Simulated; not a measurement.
A run for the program: R-revPBE/def2-TZVPPD on CH4 (SMILES C). Files ending in .json are basis or fitting sets from the Basis Set Exchange.

Input:
```yaml
crystal:
  periodic: [false, false, false]
  atoms:
    - {symbol: C, position_ang: [-0.04564131, 0.00241318, 3.95068634]}
    - {symbol: H, position_ang: [0.20915435, -0.97749340, 3.54779212]}
    - {symbol: H, position_ang: [-0.91042964, -0.09070839, 4.60627027]}
    - {symbol: H, position_ang: [0.79926389, 0.38980255, 4.51915302]}
    - {symbol: H, position_ang: [-0.27758422, 0.68261767, 3.13285192]}
basis:
  gaussian:
    orbitals: def2-TZVPPD.json
hamiltonian:
  xc: {name: revPBE}
scf: {lower_state_search: off}
```

Output:

```
WARN dft: RAYON_NUM_THREADS=1 ignored (pool sized by the plan → 1); use --threads N
Functional definition: revPBE
these checks for a lower state are left out or cut short: stability, starts, cluster_reference, orbital_swaps, neighbouring_geometries, increment
integrals: 0.01 GiB planned
410 factors; their error is unknown
mean field: 0.20 GiB planned
mean field evaluation 1: about -1095.5286 eV, gradient 5.6e1 eV
mean field evaluation 2: about -1087.8529 eV, gradient 7.1e1 eV
mean field evaluation 4: about -1102.5960 eV, gradient 2.1e-1 eV
mean field evaluation 8: about -1102.5771 eV, gradient 4.4e-1 eV
mean field -1102.57731206 eV, -40.5189688645 hartree, gradient 4.5e-6 eV, S^2 0.000000; 0 other end points of the search recorded, 0 dependent functions left out
reference -1102.57735195 eV, -40.5189703305 hartree; 5, 5 occupied and 100, 100 virtual orbitals, 410 factors
Total energy: -1102.57735195 eV, -40.5189703305 hartree
Checks for a lower state left out: stability, starts, cluster_reference, orbital_swaps, neighbouring_geometries, increment
```

The calculation finished and met its thresholds.

Cost: around 0.4 core-seconds (rough).
